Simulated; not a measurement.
Relaxation of H3Si (intended: SMILES [SiH3]; all coordinates scaled by 0.88). Method: PBE/cc-pVDZ, unrestricted as run.

Input:
```yaml
crystal:
  periodic: [false, false, false]
  atoms:
    - { symbol: Si, position_ang: [0.0024, -0.0023, 0.2214] }
    - { symbol: H, position_ang: [-0.5329, 1.1246, -0.0561] }
    - { symbol: H, position_ang: [1.2369, -0.1002, -0.0893] }
    - { symbol: H, position_ang: [-0.7064, -1.022, -0.076] }
basis:
  gaussian: { orbitals: cc-pVDZ }
hamiltonian:
  xc: pbe
magnetization:
  spin_polarized: true
  initial_magnetization: 1
relax:
  f_tol: 0.004
  max_steps: 150
  escape_saddle: false
```

Output:

```
[...]
integrals: 0.01 GiB planned
412 factors; their error is unknown
mean field: 0.08 GiB planned
mean field evaluation 1: about -7917.3752 eV, gradient 1.1e1 eV
mean field evaluation 2: about -7918.0966 eV, gradient 5.7e0 eV
mean field evaluation 4: about -7918.3808 eV, gradient 1.3e-1 eV
mean field evaluation 8: about -7918.3733 eV, gradient 4.9e-3 eV
mean field -7918.37331429 eV, -290.9948520340 hartree, gradient 4.3e-5 eV, S^2 0.752534; 0 other end points of the search recorded, 0 dependent functions left out
the calculation of the forces begins
reference -7918.37334338 eV, -290.9948531029 hartree; 9, 8 occupied and 24, 25 virtual orbitals, 412 factors
relax step   1: F+E_penalty+E_count = -7918.37331429 eV  Δ(F+E_penalty+E_count) = +0.000e0 eV  max|allowed force component| = 6.183e0 eV/Å  Δτ_max = 0.0000 Å  (20 SCF iters, accepted)
these checks for a lower state are left out or cut short: starts, cluster_reference, orbital_swaps, neighbouring_geometries, increment
integrals: 0.01 GiB planned
412 factors; their error is unknown
mean field: 0.08 GiB planned
mean field evaluation 16: about -7919.8399 eV, gradient 9.7e-2 eV
mean field -7919.84002140 eV, -291.0487525261 hartree, gradient 9.7e-6 eV, S^2 0.752809; 0 other end points of the search recorded, 0 dependent functions left out
the calculation of the forces begins
reference -7919.84005014 eV, -291.0487535821 hartree; 9, 8 occupied and 24, 25 virtual orbitals, 412 factors
relax step   2: F+E_penalty+E_count = -7919.84002140 eV  Δ(F+E_penalty+E_count) = -1.467e0 eV  max|allowed force component| = 2.299e0 eV/Å  Δτ_max = 0.1148 Å  (24 SCF iters, accepted)
these checks for a lower state are left out or cut short: starts, cluster_reference, orbital_swaps, neighbouring_geometries, increment
integrals: 0.01 GiB planned
412 factors; their error is unknown
mean field: 0.08 GiB planned
mean field -7920.23750133 eV, -291.0633596442 hartree, gradient 4.4e-6 eV, S^2 0.752379; 0 other end points of the search recorded, 0 dependent functions left out
the calculation of the forces begins
reference -7920.23753052 eV, -291.0633607166 hartree; 9, 8 occupied and 24, 25 virtual orbitals, 412 factors
relax step   3: F+E_penalty+E_count = -7920.23750133 eV  Δ(F+E_penalty+E_count) = -3.975e-1 eV  max|allowed force component| = 6.006e-2 eV/Å  Δτ_max = 0.1076 Å  (26 SCF iters, accepted)
these checks for a lower state are left out or cut short: starts, cluster_reference, orbital_swaps, neighbouring_geometries, increment
integrals: 0.01 GiB planned
412 factors; their error is unknown
mean field: 0.08 GiB planned
mean field evaluation 32: about -7920.2378 eV, gradient 1.2e-5 eV
mean field -7920.23776111 eV, -291.0633691908 hartree, gradient 1.2e-5 eV, S^2 0.752401; 0 other end points of the search recorded, 0 dependent functions left out
the calculation of the forces begins
reference -7920.23779030 eV, -291.0633702636 hartree; 9, 8 occupied and 24, 25 virtual orbitals, 412 factors
relax step   4: F+E_penalty+E_count = -7920.23776111 eV  Δ(F+E_penalty+E_count) = -2.598e-4 eV  max|allowed force component| = 1.880e-2 eV/Å  Δτ_max = 0.0072 Å  (20 SCF iters, accepted)
these checks for a lower state are left out or cut short: starts, cluster_reference, orbital_swaps, neighbouring_geometries, increment
integrals: 0.01 GiB planned
412 factors; their error is unknown
mean field: 0.08 GiB planned
mean field -7920.23786714 eV, -291.0633730874 hartree, gradient 1.3e-5 eV, S^2 0.752377; 0 other end points of the search recorded, 0 dependent functions left out
the calculation of the forces begins
reference -7920.23789634 eV, -291.0633741603 hartree; 9, 8 occupied and 24, 25 virtual orbitals, 412 factors
relax step   5: F+E_penalty+E_count = -7920.23786714 eV  Δ(F+E_penalty+E_count) = -1.060e-4 eV  max|allowed force component| = 6.633e-3 eV/Å  Δτ_max = 0.0050 Å  (20 SCF iters, accepted)
these checks for a lower state are left out or cut short: starts, cluster_reference, orbital_swaps, neighbouring_geometries, increment
integrals: 0.01 GiB planned
412 factors; their error is unknown
mean field: 0.08 GiB planned
mean field -7920.23787010 eV, -291.0633731960 hartree, gradient 2.5e-5 eV, S^2 0.752380; 0 other end points of the search recorded, 0 dependent functions left out
the calculation of the forces begins
reference -7920.23789929 eV, -291.0633742689 hartree; 9, 8 occupied and 24, 25 virtual orbitals, 412 factors
relax step   6: F+E_penalty+E_count = -7920.23787010 eV  Δ(F+E_penalty+E_count) = -2.956e-6 eV  max|allowed force component| = 6.213e-5 eV/Å  Δτ_max = 0.0007 Å  (16 SCF iters, accepted)
integrals: 0.01 GiB planned
412 factors; their error is unknown
mean field: 0.08 GiB planned
mean field -7920.23787010 eV, -291.0633731960 hartree, gradient 2.5e-5 eV, S^2 0.752380; 1 other end points of the search recorded, 0 dependent functions left out
the calculation of the forces begins
reference -7920.23789929 eV, -291.0633742689 hartree; 9, 8 occupied and 24, 25 virtual orbitals, 412 factors
Total energy: -7920.23789929 eV, -291.0633742689 hartree
Atom 0 at     0.004015    -0.003493     0.343790 Å, force     0.000020    -0.000023    -0.000024 eV/Å
Atom 1 at    -0.617173     1.300806    -0.094098 Å, force    -0.000026     0.000062     0.000002 eV/Å
Atom 2 at     1.432118    -0.115137    -0.132531 Å, force     0.000025    -0.000003     0.000012 eV/Å
Atom 3 at    -0.818961    -1.182076    -0.117161 Å, force    -0.000020    -0.000036     0.000009 eV/Å
Dipole moment:     0.000043    -0.000037     0.003690 e Å
```

Vibrations at the relaxed geometry, end of the output:

```
these checks for a lower state are left out or cut short: stability, starts, cluster_reference, orbital_swaps, neighbouring_geometries, increment
integrals: 0.01 GiB planned
412 factors; their error is unknown
mean field: 0.08 GiB planned
mean field -7920.23786423 eV, -291.0633729804 hartree, gradient 2.7e-6 eV, S^2 0.752378; 0 other end points of the search recorded, 0 dependent functions left out
the calculation of the forces begins
reference -7920.23789342 eV, -291.0633740532 hartree; 9, 8 occupied and 24, 25 virtual orbitals, 412 factors
Total energy: -7920.23789929 eV, -291.0633742689 hartree
Atom 0 at     0.004015    -0.003493     0.343790 Å, force    -0.000010    -0.000014    -0.000023 eV/Å
Atom 1 at    -0.617173     1.300806    -0.094098 Å, force    -0.000007     0.000044     0.000006 eV/Å
Atom 2 at     1.432118    -0.115137    -0.132531 Å, force     0.000044     0.000009     0.000005 eV/Å
Atom 3 at    -0.818960    -1.182076    -0.117161 Å, force    -0.000027    -0.000040     0.000011 eV/Å
Dipole moment:     0.000044    -0.000037     0.003690 e Å
Vibrations: 702.96 886.87 886.92 2111.55 2160.85 2160.88 cm⁻¹, zero-point energy 0.552351 eV
```

Outcome: the intended bonds are there; minimum. <S²> = 0.75. Bonds are judged by distance (1.2 times the sum of covalent radii, 1.32 for bridging hydrogen, 1.5 where pieces are held stiffly; atoms across a flat four-ring of two O, N, S or halogen bridges, and doubly bridged s-block atoms, are not joined).
